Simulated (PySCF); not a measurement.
Gas-phase reaction: 4 CH2 + Cl2 → C4H6 (cyclic) + 2 HCl

Computed with PySCF and rigid-rotor harmonic-oscillator thermochemistry at 1 bar. The comparison is the NASA 1993 polynomial table, which mixes measured and estimated data. † marks an energy on the PBE0/def2-TZVP geometry and frequencies. CCSD(T) freezes the core. Open shells (unrestricted): CH2 (multiplicity 3); the rest are closed-shell singlets. B3LYP is the form with VWN-RPA correlation. CCSD(T) isn't extrapolated to the basis-set limit. The table's entry may be an old estimate for CH2, C4H6 (cyclic) (not checked at source).

CCSD(T)/def2-SVP† gives ΔH°(298 K) = -1540.5 kJ.

Q: What does B3LYP/def2-TZVP† give, and where does the table lie?

A: B3LYP/def2-TZVP†: -1530.1 kJ. Table: -1583.1 kJ.
